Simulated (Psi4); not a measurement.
# C2H2S (ethenethione): M06-L/def2-TZVP

What is the energy change on altering one bond length of C2H2S (ethenethione) at M06-L/def2-TZVP? 

The calculation is run with Psi4 1.11.

1 further run of the same task is left out (set aside as unsound or not needed).

### Step 1. The system as given

C2H2S has 5 atoms, charge 0, and is taken as a singlet. SMILES: `C=C=S`. The shape is that of a PBE0-D4/def2-TZVP optimisation.

Bond lengths: C1–C2 1.303 Å, C2–S3 1.551 Å, C1–H4 1.084 Å, C1–H5 1.084 Å. Angles: C1–C2–S3 180.0°, C2–C1–H4 120.5°, C2–C1–H5 120.5°, H4–C1–H5 118.9°.

### Step 2. Energy and forces at M06-L/def2-TZVP

The input, calc.inp:

```
memory 2.2 GB

molecule geom {
  0 1
  C      0.548210    -0.249340     0.104130
  C     -0.620590     0.282310    -0.117960
  S     -2.011740     0.915010    -0.382210
  H      1.399960     0.016540    -0.510810
  H      0.684170    -0.964520     0.906870
  units angstrom
  symmetry c1
}

set {
  basis                def2-TZVP
  reference            rks
  puream               true
  e_convergence        1e-09
  d_convergence        1e-08
  scf_type             pk
  dft_radial_points    99
  dft_spherical_points 590
}

E, wfn = gradient("m06-l", return_wfn=True)
```

The run is started by

```sh
$ psi4 -n 1 calc.inp calc.out
```

calc.out (excerpt; [...] marks lines left out):

```text
[...]
  Running in c1 symmetry.
[...]
  Nuclear repulsion =   79.173432669101587
[...]
  Multiplicity = 1
[...]
  Nalpha       = 15
  Nbeta        = 15
[...]
    Number of basis functions: 111
[...]
   @RKS iter   1:  -475.00658245191164    1.55098e-01   9.51798e-03 ADIIS/DIIS
[...]
   @RKS iter  13:  -475.58426817993654   -3.97904e-13   2.03762e-09 DIIS
[...]
    Orbital Energies [Eh]
    ---------------------
    Doubly Occupied:
       1A    -88.540850     2A    -10.127122     3A    -10.056567
       4A     -7.903876     5A     -5.813385     6A     -5.811943
       7A     -5.805934     8A     -0.790721     9A     -0.698197
      10A     -0.489695    11A     -0.430177    12A     -0.399384
      13A     -0.334463    14A     -0.300075    15A     -0.207302
[...]
  @RKS Final Energy:  -475.58426817993654
   => Energetics <=
    Nuclear Repulsion Energy =             79.1734326691015866
    One-Electron Energy =                -810.3704817958089279
    Two-Electron Energy =                 292.8656794766896496
    DFT Exchange-Correlation Energy =     -37.2528985299187809
    Empirical Dispersion Energy =           0.0000000000000000
    VV10 Nonlocal Energy =                  0.0000000000000000
    Total Energy =                       -475.5842681799365437
[...]
 Multipole Moments:
 ------------------------------------------------------------------------------------
     Multipole            Electronic (a.u.)      Nuclear  (a.u.)        Total (a.u.)
 ------------------------------------------------------------------------------------
 L = 1.  Multiply by 2.5417464519 to convert [e a0] to [Debye]
 Dipole X            :         -3.6144658            3.9692662            0.3548004
 Dipole Y            :          1.6440464           -1.8054212           -0.1613747
 Dipole Z            :         -0.6868011            0.7542382            0.0674372
 Magnitude           :                                                    0.3955665
[...]
  -Total Gradient:
     Atom            X                  Y                   Z
    ------   -----------------  -----------------  -----------------
       1       -0.000591912712     0.000274872444    -0.000122349148
       2        0.000084161779    -0.000036702296     0.000015032466
       3        0.000190785494    -0.000088476527     0.000038274539
       4        0.000938888999     0.000962471302    -0.001472768574
       5       -0.000586248351    -0.001128389469     0.001548497596
[...]
```

Run time: 30 s. Hardware: 1 thread of Intel Xeon 6975P-C (Granite Rapids), shared host; peak memory 0.9 GiB.

### Step 3. The distorted shape: a single-point energy at M06-L/def2-TZVP

The input, input.json:

```json
{
  "schema_name": "qcschema_input",
  "schema_version": 1,
  "molecule": {
    "schema_name": "qcschema_molecule",
    "schema_version": 2,
    "symbols": ["C", "C", "S", "H", "H"],
    "geometry": [0.90750696, 0.20454018, -0.56167763, -1.30120494, 1.20921307, -0.9813669, -3.93009744, 2.40484279, -1.48072703, 2.51708118, 0.70698056, -1.72374581, 1.29289392, -1.82267864, 1.71373593],
    "molecular_charge": 0,
    "molecular_multiplicity": 1,
    "fix_symmetry": "c1"
  },
  "driver": "energy",
  "model": {
    "method": "m06-l",
    "basis": "def2-TZVP"
  },
  "keywords": {
    "puream": true,
    "e_convergence": 1e-09,
    "d_convergence": 1e-08,
    "scf_type": "pk",
    "dft_radial_points": 99,
    "dft_spherical_points": 590
  }
}
```

The run is started by

```sh
$ psi4 --qcschema input.json -n 1 --memory 2200MB
```

stdout (excerpt; [...] marks lines left out):

```text
[...]
  Running in c1 symmetry.
[...]
  Nuclear repulsion =   77.606866990716384
[...]
  Multiplicity = 1
[...]
  Nalpha       = 15
  Nbeta        = 15
[...]
    Number of basis functions: 111
[...]
   @RKS iter   1:  -474.94143364715745    1.04263e-01   9.28266e-03 ADIIS/DIIS
[...]
   @RKS iter  13:  -475.50460142689889   -1.92699e-11   7.57147e-09 DIIS
[...]
    Orbital Energies [Eh]
    ---------------------
    Doubly Occupied:
       1A    -88.542833     2A    -10.125208     3A    -10.090722
       4A     -7.905771     5A     -5.815285     6A     -5.814029
       7A     -5.807656     8A     -0.789067     9A     -0.688901
      10A     -0.476445    11A     -0.405642    12A     -0.370108
      13A     -0.334290    14A     -0.293167    15A     -0.207133
[...]
  @RKS Final Energy:  -475.50460142689889
   => Energetics <=
    Nuclear Repulsion Energy =             77.6068669907163837
    One-Electron Energy =                -807.2574094944347962
    Two-Electron Energy =                 291.2608384303645721
    DFT Exchange-Correlation Energy =     -37.1148973535450892
    Empirical Dispersion Energy =           0.0000000000000000
    VV10 Nonlocal Energy =                  0.0000000000000000
    Total Energy =                       -475.5046014268988870
[...]
 Multipole Moments:
 ------------------------------------------------------------------------------------
     Multipole            Electronic (a.u.)      Nuclear  (a.u.)        Total (a.u.)
 ------------------------------------------------------------------------------------
 L = 1.  Multiply by 2.5417464519 to convert [e a0] to [Debye]
 Dipole X            :         -3.6895094            4.0307471            0.3412378
 Dipole Y            :          1.9564349           -2.1288235           -0.1723886
 Dipole Z            :         -1.0319383            1.1172353            0.0852970
 Magnitude           :                                                    0.3917099
[...]
```

The result, in JSON:

```text
{
 "driver": "energy",
 "model": {
  "method": "m06-l",
  "basis": "def2-TZVP"
 },
 "success": true,
 "return_result": -475.5046014268989,
 "properties": {
  "calcinfo_nbasis": 111,
  "calcinfo_nmo": 111,
  "calcinfo_nalpha": 15,
  "calcinfo_nbeta": 15,
  "calcinfo_natom": 5,
  "nuclear_repulsion_energy": 77.60686699071638,
  "return_energy": -475.5046014268989,
  "scf_one_electron_energy": -807.2574094944348,
  "scf_two_electron_energy": 291.2608384303646,
  "scf_xc_energy": -37.11489735354509,
  "scf_dipole_moment": [0.3412377518659726, -0.1723885844250297, 0.08529702574708953],
  "scf_total_energy": -475.5046014268989,
  "scf_iterations": 13
 }
}
```

It took 25 s on 1 thread of Intel Xeon 6975P-C (Granite Rapids), shared host; peak memory 0.89 GiB.

### Step 4. Summary of results

Level: M06-L/def2-TZVP.

| quantity | value |
| --- | --- |
| first shape: total energy | -475.58427 Eh |
| first shape: dipole moment | 1.01 D |
| first shape: HOMO energy | -5.64 eV |
| first shape: LUMO energy | -2.87 eV |
| first shape: HOMO–LUMO gap | 2.78 eV |
| first shape: largest force on an atom | 0.103 eV/Å |
| distorted shape: total energy | -475.50460 Eh |
| distorted shape: dipole moment | 1.00 D |
| distorted shape: HOMO energy | -5.64 eV |
| distorted shape: LUMO energy | -3.53 eV |
| distorted shape: HOMO–LUMO gap | 2.11 eV |
| energy change with the C1–H5 bond stretched from 1.084 to 1.625 Å | 2.168 eV |

What this shows: One bond (distorted shape) is far stretched, which a spin-restricted single reference describes badly; a broken-symmetry solution may lie lower. With the C1–H5 bond stretched from 1.084 to 1.625 Å the energy rises by 2.17 eV (50 kcal/mol). The first shape isn't relaxed at this level, so the change isn't measured from a minimum. A restricted reference can't describe the breaking bond well at this length.
